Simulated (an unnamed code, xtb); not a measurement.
One start, two levels: C6H6 (intended: SMILES c1ccccc1), flat start with 0.03 A of noise.

```xyz
12

C     -0.0571     1.1387    -1.0241
C      1.2693     0.2928    -0.7880
C      1.2762    -0.7684     0.1923
C      0.0400    -1.1296     1.0456
C     -1.2237    -0.2973     0.8380
C     -1.2899     0.7608    -0.1953
H     -0.1432     1.9228    -1.7810
H      2.0638     0.5486    -1.4922
H      2.1910    -1.3486     0.2639
H      0.1334    -1.9478     1.7388
H     -2.0845    -0.5445     1.4928
H     -2.1751     1.3728    -0.2908
```
Charge 0, spin multiplicity 1.

With GFN2-xTB (xtb) the first stationary point (minimum) lies 59.6 kcal/mol below the start; the intended bonds are there; point group D6h.

Problem. What does B3LYP (VWN5)-D3(BJ)/def2-TZVP, restricted as run in the unnamed code give from the same start?

Solution. The same connectivity: the first stationary point (minimum) lies 51.5 kcal/mol below the start; the intended bonds are there; point group D6h.
Bonds (Å): C1–C2 1.391, C1–C6 1.391, C1–H7 1.083, C2–C3 1.391, C2–H8 1.083, C3–C4 1.391, C3–H9 1.083, C4–C5 1.391, C4–H10 1.083, C5–C6 1.391, C5–H11 1.083, C6–H12 1.083; angles (°): C2–C1–C6 120.0, C2–C1–H7 120.0, C6–C1–H7 120.0, C1–C2–C3 120.0, C1–C2–H8 120.0, C3–C2–H8 120.0, C2–C3–C4 120.0, C2–C3–H9 120.0, C4–C3–H9 120.0, C3–C4–C5 120.0, C3–C4–H10 120.0, C5–C4–H10 120.0, C4–C5–C6 120.0, C4–C5–H11 120.0 (the first ones only).  Bonds are judged by distance (1.2 times the sum of covalent radii, 1.32 for bridging hydrogen, 1.5 where pieces are held stiffly; atoms across a flat four-ring of two O, N, S or halogen bridges, and doubly bridged s-block atoms, are not joined).
